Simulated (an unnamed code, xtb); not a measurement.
**Two structures of AlH3OSi+**

Structure X: a doublet given by its coordinates. Structure Y: a doublet given by its coordinates. Both are isolated ions in the gas phase, relaxed with B3LYP-D3(BJ)/6-311G**.

X (Å):

| atom | x (Å) | y (Å) | z (Å) |
| --- | --- | --- | --- |
| Al | -2.8648 | -1.2643 | -1.3009 |
| O | -1.2321 | -1.5846 | -2.3512 |
| Si | -0.3082 | -0.8992 | -1.0007 |
| H | -0.8849 | -1.9277 | -3.1915 |
| H | 0.5486 | -1.9342 | -0.3949 |
| H | 0.3413 | 0.3569 | -1.4159 |

Close contacts (Å): Al1–O2 1.97, Al1–Si3 2.60, O2–Si3 1.77, O2–H4 0.97, Si3–H5 1.47, Si3–H6 1.47.

Y (Å):

```yaml
atoms:
  - { symbol: Al, position_ang: [-0.9125, -2.5716, -1.7824] }
  - { symbol: O, position_ang: [-0.5161, -0.8717, -1.2691] }
  - { symbol: Si, position_ang: [-0.1094, 0.5436, -0.7492] }
  - { symbol: H, position_ang: [-2.1727, -3.0883, -1.0283] }
  - { symbol: H, position_ang: [0.1079, -3.0698, -2.8474] }
  - { symbol: H, position_ang: [-0.7017, 1.7285, -1.4877] }
```

Close contacts (Å): Al1–O2 1.82, O2–Si3 1.56, Al1–H4 1.56, Al1–H5 1.56, Si3–H6 1.52.

Task: Which of the two would you expect CCSD(T)/def2-SVP electronic energies to favour?

Result: Structure X; the calculation gives E(Y) − E(X) = +10.9 kJ/mol.

The same difference at several levels:

| level | geometry | E(Y) − E(X) (kJ/mol) | departure from the last row (kJ/mol) | job, with rough time for the two |
| --- | --- | --- | --- | --- |
| B3LYP-D3(BJ)/6-311G** | B3LYP-D3(BJ)/6-311G** | +20.4 | +9.5 | optimisation, 3.8 min |
| HF/def2-SVP | B3LYP-D3(BJ)/6-311G** | −10.9 | −21.8 | part of the CCSD(T) run |
| MP2/def2-SVP | B3LYP-D3(BJ)/6-311G** | −5.3 | −16.2 | part of the CCSD(T) run |
| CCSD(T)/def2-SVP | B3LYP-D3(BJ)/6-311G** | +10.9 |  | single point, 19 s |

HF/def2-SVP, MP2/def2-SVP put the two in the other order. The largest departure from CCSD(T)/def2-SVP is that of HF/def2-SVP, 21.8 kJ/mol. Levels run at GFN2-xTB geometries aren't shown.

With harmonic frequencies from B3LYP-D3(BJ)/6-311G** (ideal gas, rigid rotor, one conformer each, 298.15 K, 1 atm): on the last row, ΔE + ΔZPE = −4.9, ΔH = −3.4, ΔG = −6.1 kJ/mol. The zero-point term alone reverses the order. The free energy reverses the electronic order.

Open shells are spin-unrestricted, with notable spin contamination under HF/def2-SVP, MP2/def2-SVP, CCSD(T)/def2-SVP. The correlated steps freeze 11 core orbitals. Run with the unnamed code; the last row on 1 thread of Intel(R) Xeon(R) Processor @ 2.50GHz (Skylake/Cascade Lake) on a shared host.
